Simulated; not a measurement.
# C6H6: harmonic frequencies at the relaxed geometry in Python

Computed with an electronic-structure code, driven from Python. Level of theory: r2SCAN/def2-SVP.

## (1) The structure

Bond lengths: C1–C2 1.395 Å, C2–C3 1.395 Å, C3–C4 1.395 Å, C4–C5 1.395 Å, C1–C6 1.395 Å, C5–C6 1.395 Å, C1–H7 1.087 Å, C2–H8 1.087 Å, C3–H9 1.087 Å, C4–H10 1.087 Å, C5–H11 1.087 Å, C6–H12 1.087 Å. Angles (14 of 18 angles, heavy atoms first): C1–C2–C3 120.0°, C2–C1–C6 120.0°, C2–C3–C4 120.0°, C3–C4–C5 120.0°, C4–C5–C6 120.0°, C1–C6–C5 120.0°, C1–C2–H8 120.0°, C3–C2–H8 120.0°, C2–C1–H7 120.0°, C6–C1–H7 120.0°, C2–C3–H9 120.0°, C4–C3–H9 120.0°, C3–C4–H10 120.0°, C5–C4–H10 120.0°.

No structure file is read: the coordinates are typed or built in the script.

## (2) Script

freq_c6h6.py

```python
"""Vibrations of C6H6."""

import itertools

import dft
from ase.data import atomic_numbers, covalent_radii
import numpy as np


def main() -> None:
    c6h6 = (
        dft.Crystal.molecule()
        .atom("C", (-0.7974, 1.1439, 0.0332))
        .atom("C", (-1.3888, -0.116, -0.0579))
        .atom("C", (-0.5914, -1.26, -0.0911))
        .atom("C", (0.7974, -1.1439, -0.0332))
        .atom("C", (1.3888, 0.116, 0.0579))
        .atom("C", (0.5914, 1.26, 0.0911))
        .atom("H", (-1.4187, 2.0352, 0.0591))
        .atom("H", (-2.4708, -0.2064, -0.103))
        .atom("H", (-1.0522, -2.2416, -0.162))
        .atom("H", (1.4187, -2.0352, -0.0591))
        .atom("H", (2.4708, 0.2064, 0.103))
        .atom("H", (1.0522, 2.2416, 0.162))
    )

    job = (
        c6h6.calculation()
        .basis(gaussian="def2-SVP")
        .functional("r2scan")
    )
    symbols = [site.symbol for site in c6h6.cartesian_sites]
    start = np.array([site.position_ang for site in c6h6.cartesian_sites], dtype=float)
    def progress(event):
        if event["event"] == "relax_step":
            row = event["data"]
            print(f"step {row['step']:3d}  E = {row['lagrangian_ev']:.6f} eV  largest force component {row['allowed_force_max_ev_ang']:.4f} eV/A")


    rep = job.relax(force_tolerance=0.003).session().plan().execute(on_event=progress).report
    end = np.array(rep["positions_ang"])

    # pairs closer than 1.2 times the sum of covalent radii, before or after
    radius = [covalent_radii[atomic_numbers[s]] for s in symbols]
    span = lambda where, i, j: np.linalg.norm(where[i] - where[j])
    bonded = [(i, j) for i, j in itertools.combinations(range(len(symbols)), 2) if min(span(start, i, j), span(end, i, j)) < 1.2 * (radius[i] + radius[j])]
    print("pair        before    after (A)")
    for i, j in bonded:
        print(f"{symbols[i]}{i}-{symbols[j]}{j}".ljust(10), f"{span(start, i, j):8.4f} {span(end, i, j):8.4f}")

    # frequencies need a stationary point, so they are taken at the relaxed geometry
    minimum = dft.Crystal.molecule()
    for symbol, place in zip(symbols, end):
        minimum = minimum.atom(symbol, place.tolist())
    vibrating = (
        minimum.calculation()
        .basis(gaussian="def2-SVP")
        .functional("r2scan")
        .phonons(temperatures=(298.15, 498.15, 100))
    )
    vib = vibrating.run(threads=1).report["vibrations"]
    sums = vib["harmonic_sums"]
    modes = [m["omega_inv_cm"] for m in sums["modes_at_gamma"] if m["rigid_motion"] == "no"]
    for number, w in enumerate(modes, start=1):
        print(f"mode {number:2d} {w:9.1f} 1/cm {w / 8065.544 * 1000:8.2f} meV")
    print("imaginary modes:", sum(w < 0 for w in modes), " zero-point energy:", round(sums["zero_point_energy_ev"], 4), "eV")
    print("T (K)   F_vib (eV)   S_vib (meV/K)   C_vib (meV/K)")
    for row in zip(sums["temperatures_k"], sums["vibrational_free_energy_ev"], vib["entropy_ev_per_k"], vib["heat_capacity_ev_per_k"]):
        print(f"{row[0]:6.1f} {row[1]:11.4f} {1000 * row[2]:13.4f} {1000 * row[3]:15.4f}")


if __name__ == "__main__":
    main()
```

## (3) The run

Started as:

```console
python freq_c6h6.py
```

What time and memory should one allow on 1 thread of Arm Neoverse V2, shared host?

About 2.6 min, with a peak of 0.24 GiB.
